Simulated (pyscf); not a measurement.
One four-centre exchange on the singlet surface with elements of a group swapped. ωB97M-D3(BJ)/def2-TZVP, eV, from the separated reactants. PySCF, gas phase, ωB97X-D3(BJ)/def2-SVP geometries.

| step | barrier | reaction energy | imaginary mode (i cm⁻¹) |
|---|---|---|---|
| `[O]=[Cr](=[O])([SH])[Cl]` + `[ClH]` -> `[O]=[Cr](=[O])([Cl])[Cl]` + `[SH2]` | 0.83 | -0.08 | 507 |
| `[O]=[Cr](=[O])([F])[SH]` + `[FH]` → `[O]=[Cr](=[O])([F])[F]` + `[SH2]` | ? | ? | 838 |

Task: Complete the blanks.

Result: 
- `[O]=[Cr](=[O])([F])[SH]` + `[FH]` → `[O]=[Cr](=[O])([F])[F]` + `[SH2]`, barrier: 0.66
- `[O]=[Cr](=[O])([F])[SH]` + `[FH]` → `[O]=[Cr](=[O])([F])[F]` + `[SH2]`, reaction energy: -0.01

Each row is the saddle that its search found.
